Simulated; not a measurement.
Molecular dynamics of C$_{2}$H$_{8}$Si

The input (input.yaml):

```yaml
crystal:
  periodic: [false, false, false]
  atoms:
    - { symbol: Si, position_ang: [0.006454, 0.001863, -0.028005] }
    - { symbol: H, position_ang: [0.08956, -0.096097, 1.462833] }
    - { symbol: H, position_ang: [1.404546, 0.104067, -0.551242] }
    - { symbol: C, position_ang: [-0.960085, 1.550558, -0.506713] }
    - { symbol: H, position_ang: [-1.991875, 1.505582, -0.121243] }
    - { symbol: H, position_ang: [-0.485624, 2.45757, -0.098893] }
    - { symbol: H, position_ang: [-1.011956, 1.659107, -1.60251] }
    - { symbol: C, position_ang: [-0.81275, -1.552305, -0.717135] }
    - { symbol: H, position_ang: [-1.835841, -1.665699, -0.322669] }
    - { symbol: H, position_ang: [-0.876203, -1.50879, -1.816797] }
    - { symbol: H, position_ang: [-0.243426, -2.455955, -0.446327] }
basis:
  gaussian: { orbitals: def2-SVP }
hamiltonian:
  xc: b3lyp
  dispersion: d4
md:
  timestep: 2.0
  n_steps: 40
  ensemble: nve
  temperature: 3000.0
  initial_velocities: maxwell_boltzmann
  seed: 186884
```

Launched with:

```bash
$ dft run input.yaml --threads 1 --pin off --max-ram 2048MiB --backend cpu --events-out ev --progress --plain --runs-dir out
```

It starts from a relaxed structure.

Output, in part (step lines, the closing report, with atoms numbered from 0):

```
md step     0: t =     0.00 fs  T =  3000.0 K  F+E_penalty+E_count = -10079.55481249 eV  E_kin = 3.490020 eV  conserved = -10076.06479252 eV  (21 SCF iters)
[... lines left out ...]
Total energy: -10064.64474585 eV, -369.8688723486 hartree
Atom 0 at    -0.049220    -0.152721     0.143797 Å, force     0.970404     2.666485    -2.856689 eV/Å
Atom 1 at     0.353996    -0.034180     1.646537 Å, force    -0.378094    -0.206326    -1.138581 eV/Å
Atom 2 at     1.364046     0.413820    -0.576680 Å, force    -0.557745     1.001587    -1.075427 eV/Å
Atom 3 at     0.080917     1.193254    -1.113308 Å, force    -1.022561    -0.037904     1.052565 eV/Å
Atom 4 at   -18.074999     3.841401     5.612364 Å, force     0.003295     0.000059    -0.001143 eV/Å
Atom 5 at     2.583236     8.732718    -1.676503 Å, force    -0.003777    -0.006136     0.000884 eV/Å
Atom 6 at    -0.254728     1.818206    -2.177197 Å, force     1.905868    -2.329366     3.044596 eV/Å
Atom 7 at    -0.717477    -1.600331    -0.798136 Å, force    -1.811055    -2.236371     1.061138 eV/Å
Atom 8 at    -1.052340    -2.482194    -0.128335 Å, force     0.454067     0.917912    -0.833621 eV/Å
Atom 9 at    -1.689955    -1.094561    -1.103981 Å, force     0.848296    -0.793613    -0.262237 eV/Å
Atom 10 at    -0.168359    -2.058617    -1.686662 Å, force    -0.408699     1.023673     1.008515 eV/Å
Dipole moment:     1.418188    -1.732228    -0.393398 e Å
```

The steps, from the saved trajectory:

| time (fs) | T (K) | potential energy less start (eV) | conserved less start (meV/atom) |
| --- | --- | --- | --- |
| 0 | 3000 | 0.000 | 0.00 |
| 2 | 2008 | 1.537 | 34.84 |
| 4 | 1352 | 2.286 | 33.44 |
| 6 | 1741 | 1.739 | 24.99 |
| 8 | 1341 | 2.014 | 7.68 |
| 10 | 993 | 3.011 | 61.43 |
| 12 | 1761 | 2.295 | 77.58 |
| 14 | 1131 | 3.154 | 89.02 |
| 16 | 1472 | 2.690 | 82.90 |
| 18 | 2046 | 1.900 | 71.87 |
| 20 | 1841 | 2.246 | 81.61 |
| 22 | 2296 | 3.197 | 216.13 |
| 24 | 4422 | 2.765 | 401.79 |
| 26 | 2550 | 5.009 | 407.80 |
| 28 | 1915 | 5.672 | 400.83 |
| 30 | 1421 | 6.182 | 395.03 |
| 32 | 1461 | 5.858 | 369.83 |
| 34 | 985 | 6.547 | 382.08 |
| 36 | 686 | 7.018 | 393.25 |
| 38 | 1734 | 5.702 | 384.45 |
| 40 | 2804 | 4.385 | 377.94 |
| 42 | 4112 | 3.153 | 404.21 |
| 44 | 1890 | 5.248 | 359.70 |
| 46 | 4350 | 3.255 | 438.67 |
| 48 | 2876 | 5.015 | 442.75 |
| 50 | 2277 | 5.604 | 433.00 |
| 52 | 1454 | 6.431 | 421.08 |
| 54 | 1448 | 7.024 | 474.33 |
| 56 | 2348 | 6.631 | 533.90 |
| 58 | 1255 | 8.002 | 542.86 |
| 60 | 1255 | 8.042 | 546.51 |
| 62 | 2865 | 6.153 | 545.09 |
| 64 | 5058 | 3.002 | 490.59 |
| 66 | 6855 | 6.444 | 993.52 |
| 68 | 36087 | 19.664 | 5286.85 |
| 70 | 119309 | 14.358 | 13605.94 |
| 72 | 117412 | 16.091 | 13562.78 |
| 74 | 117296 | 16.131 | 13554.15 |
| 76 | 117303 | 16.190 | 13560.30 |
| 78 | 117996 | 15.001 | 13525.54 |
| 80 | 118161 | 14.911 | 13534.71 |

The run went to its last step. The conserved energy changed by up to 14000 meV per atom, so the integration failed: the time step of 2 fs is too long for the fastest motions that this run met, and the later frames carry no physical meaning.

Parted: C4–H5 1.10 → 19.54 Å, C4–H6 1.10 → 7.96 Å. It ends as C2H6Si + H + H. Pairs count as bonded within 1.25 times the sum of covalent radii (0.12 Å more for H–H).

Last frame:

```xyz
11
Properties=species:S:1:pos:R:3
Si -0.049 -0.153 0.144
H 0.354 -0.034 1.647
H 1.364 0.414 -0.577
C 0.081 1.193 -1.113
H -18.075 3.841 5.612
H 2.583 8.733 -1.677
H -0.255 1.818 -2.177
C -0.718 -1.600 -0.798
H -1.052 -2.482 -0.128
H -1.690 -1.095 -1.104
H -0.168 -2.059 -1.687
```

The run took 2.3 min on 1 thread of Arm Neoverse V1 (shared host), peak memory 0.16 GiB.
